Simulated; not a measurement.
Relaxation of [hydrogen chloride]+ (multiplicity 2). Method: PBE0/def2-TZVP, unrestricted.

Input:
```yaml
crystal:
  periodic: [false, false, false]
  atoms:
    - { symbol: Cl, position_ang: [0.6526, 0.0094, -0.0112] }
    - { symbol: H, position_ang: [-0.6526, -0.0094, 0.0112] }
basis:
  gaussian: { orbitals: def2-TZVP }
hamiltonian:
  xc: pbe0
total_charge: 1
magnetization:
  spin_polarized: true
  initial_magnetization: 1
relax:
  f_tol: 0.004
  max_steps: 150
  escape_saddle: false
```

Output:

```
[...]
integrals: 0.00 GiB planned
312 factors; their error is unknown
mean field: 0.09 GiB planned
mean field evaluation 1: about -12521.7949 eV, gradient 1.5e1 eV
mean field evaluation 2: about -12522.3357 eV, gradient 1.0e1 eV
mean field evaluation 4: about -12522.6241 eV, gradient 3.6e-1 eV
mean field evaluation 8: about -12522.6621 eV, gradient 2.1e-3 eV
mean field -12522.66209982 eV, -460.1993440033 hartree, gradient 2.6e-5 eV, S^2 0.754775; 0 other end points of the search recorded, 0 dependent functions left out
the calculation of the forces begins
reference -12522.66211309 eV, -460.1993444908 hartree; 9, 8 occupied and 34, 35 virtual orbitals, 312 factors
relax step   1: F+E_penalty+E_count = -12522.66209982 eV  Δ(F+E_penalty+E_count) = +0.000e0 eV  max|allowed force component| = 4.224e-1 eV/Å  Δτ_max = 0.0000 Å  (26 SCF iters, accepted)
these checks for a lower state are left out or cut short: starts, cluster_reference, orbital_swaps, neighbouring_geometries, increment
integrals: 0.00 GiB planned
312 factors; their error is unknown
mean field: 0.09 GiB planned
mean field evaluation 16: about -12522.6273 eV, gradient 2.4e-4 eV
mean field -12522.66469974 eV, -460.1994395484 hartree, gradient 9.2e-6 eV, S^2 0.754783; 0 other end points of the search recorded, 0 dependent functions left out
the calculation of the forces begins
reference -12522.66471301 eV, -460.1994400363 hartree; 9, 8 occupied and 34, 35 virtual orbitals, 312 factors
relax step   2: F+E_penalty+E_count = -12522.66469974 eV  Δ(F+E_penalty+E_count) = -2.600e-3 eV  max|allowed force component| = 1.890e-1 eV/Å  Δτ_max = 0.0043 Å  (30 SCF iters, accepted)
these checks for a lower state are left out or cut short: starts, cluster_reference, orbital_swaps, neighbouring_geometries, increment
integrals: 0.00 GiB planned
312 factors; their error is unknown
mean field: 0.09 GiB planned
mean field -12522.66537654 eV, -460.1994644204 hartree, gradient 9.0e-6 eV, S^2 0.754791; 0 other end points of the search recorded, 0 dependent functions left out
the calculation of the forces begins
reference -12522.66538983 eV, -460.1994649086 hartree; 9, 8 occupied and 34, 35 virtual orbitals, 312 factors
relax step   3: F+E_penalty+E_count = -12522.66537654 eV  Δ(F+E_penalty+E_count) = -6.768e-4 eV  max|allowed force component| = 4.917e-3 eV/Å  Δτ_max = 0.0035 Å  (30 SCF iters, accepted)
these checks for a lower state are left out or cut short: starts, cluster_reference, orbital_swaps, neighbouring_geometries, increment
integrals: 0.00 GiB planned
312 factors; their error is unknown
mean field: 0.09 GiB planned
mean field evaluation 32: about -12522.6654 eV, gradient 6.1e-3 eV
mean field -12522.66537701 eV, -460.1994644377 hartree, gradient 1.3e-5 eV, S^2 0.754791; 0 other end points of the search recorded, 0 dependent functions left out
the calculation of the forces begins
reference -12522.66539030 eV, -460.1994649259 hartree; 9, 8 occupied and 34, 35 virtual orbitals, 312 factors
relax step   4: F+E_penalty+E_count = -12522.66537701 eV  Δ(F+E_penalty+E_count) = -4.705e-7 eV  max|allowed force component| = 3.307e-5 eV/Å  Δτ_max = 0.0001 Å  (19 SCF iters, accepted)
integrals: 0.00 GiB planned
312 factors; their error is unknown
mean field: 0.09 GiB planned
mean field -12522.66537701 eV, -460.1994644377 hartree, gradient 1.5e-5 eV, S^2 0.754791; 1 other end points of the search recorded, 0 dependent functions left out
the calculation of the forces begins
reference -12522.66539030 eV, -460.1994649259 hartree; 9, 8 occupied and 34, 35 virtual orbitals, 312 factors
Total energy: -12522.66539030 eV, -460.1994649259 hartree
Atom 0 at     0.660467     0.009513    -0.011335 Å, force     0.000033     0.000000    -0.000001 eV/Å
Atom 1 at    -0.660467    -0.009513     0.011335 Å, force    -0.000033    -0.000000     0.000001 eV/Å
Dipole moment:    -0.334039    -0.004811     0.005733 e Å
```

Vibrations at the relaxed geometry, end of the output:

```
the calculation of the forces begins
reference -12522.66530954 eV, -460.1994619581 hartree; 9, 8 occupied and 34, 35 virtual orbitals, 312 factors
these checks for a lower state are left out or cut short: stability, starts, cluster_reference, orbital_swaps, neighbouring_geometries, increment
integrals: 0.00 GiB planned
312 factors; their error is unknown
mean field: 0.09 GiB planned
mean field evaluation 96: about -12522.6279 eV, gradient 9.4e-2 eV
mean field -12522.66529715 eV, -460.1994615030 hartree, gradient 2.5e-6 eV, S^2 0.754794; 0 other end points of the search recorded, 0 dependent functions left out
the calculation of the forces begins
reference -12522.66531044 eV, -460.1994619913 hartree; 9, 8 occupied and 34, 35 virtual orbitals, 312 factors
Total energy: -12522.66539030 eV, -460.1994649259 hartree
Atom 0 at     0.660467     0.009513    -0.011335 Å, force     0.000030     0.000000    -0.000001 eV/Å
Atom 1 at    -0.660467    -0.009513     0.011335 Å, force    -0.000030    -0.000000     0.000001 eV/Å
Dipole moment:    -0.334039    -0.004811     0.005733 e Å
Vibrations: 2670.22 cm⁻¹, zero-point energy 0.165532 eV
```

Outcome: the intended bonds are there; minimum. No other multiplicity that converged ends lower. <S²> = 0.75. Bonds are judged by distance (1.2 times the sum of covalent radii, 1.32 for bridging hydrogen, 1.5 where pieces are held stiffly; atoms across a flat four-ring of two O, N, S or halogen bridges, and doubly bridged s-block atoms, are not joined).
